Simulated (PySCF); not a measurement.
How PBE and B3LYP compare on the HOMO–LUMO gap of the Kohn–Sham levels of organic and small non-metal molecules.

Values in eV, from PySCF. Where two bases are given, the first is that of PBE. B3LYP is a level with its own limits.

```tsv
system	basis	PBE	B3LYP	PBE − B3LYP
cyclopentanone singlet	def2-TZVP	3.83	5.99	-2.16
acetone singlet	def2-TZVP	4.06	6.34	-2.28
1,5-cyclooctadiene singlet	def2-SVP	4.87	6.61	-1.73
acetylene singlet	def2-TZVP	6.86	8.63	-1.77
chlorotrifluoromethane singlet	def2-TZVP	7.19	9.30	-2.11
FC(F)(F)C(F)(F)C(F)(F)C(F)(F)F singlet	def2-TZVP	7.89	10.43	-2.54
CC(C)c1ccccc1 singlet	def2-SVP	5.03	6.54	-1.52
COc1ccccc1 singlet	def2-TZVP	4.32	5.86	-1.54
COc1ccc(C(C)=O)cc1 singlet	def2-SVP	3.22	5.08	-1.86
C singlet	def2-TZVP	10.28	11.99	-1.70
```

The mean difference from B3LYP is -1.92 eV (median -1.82) and the mean absolute one 1.92 eV (median 1.82); PBE lies above in 0 and below in 10 of 10 cases. It is closest for CC(C)c1ccccc1 singlet (-1.52), COc1ccccc1 singlet (-1.54), C singlet (-1.70) and furthest off for FC(F)(F)C(F)(F)C(F)(F)C(F)(F)F singlet (-2.54), acetone singlet (-2.28), cyclopentanone singlet (-2.16).
